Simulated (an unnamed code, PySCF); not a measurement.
Noncovalent pair: HCl (SMILES Cl) (first 2 atoms) with HCl (SMILES Cl); geometry from B3LYP-D3(BJ)/def2-TZVP, rigid monomers moved along the line of their centres of mass till Cl1···H4 is 3.48 Å.
(charge 0, multiplicity 1):
```xyz
4

Cl     0.1615     0.4701     0.0703
H     -0.6097    -0.4458    -0.3928
Cl    -0.9122    -1.3637     4.3113
H     -0.4927    -0.7183     3.2784
```

Counterpoise-corrected where a basis set is named; no monomer relaxation. Rows marked so take none.

Cores are frozen in the correlated methods. Rows in 3-21G carry no dispersion term and start afresh at each structure.

Codes used: unnamed code (Gaussian orbitals); PySCF for 3-21G rows, the dispersion terms. Values without a source in brackets are computed.

What interaction energy does PBE-D3(BJ)/def2-TZVPPD give?

-48 meV

Predict the interaction energy from CCSD/aug-cc-pV(T+d)Z.

-36 meV

Estimate the interaction energy that B3LYP/3-21G (no counterpoise) returns for this input.

-41 meV

The unnamed code is an electronic-structure program.
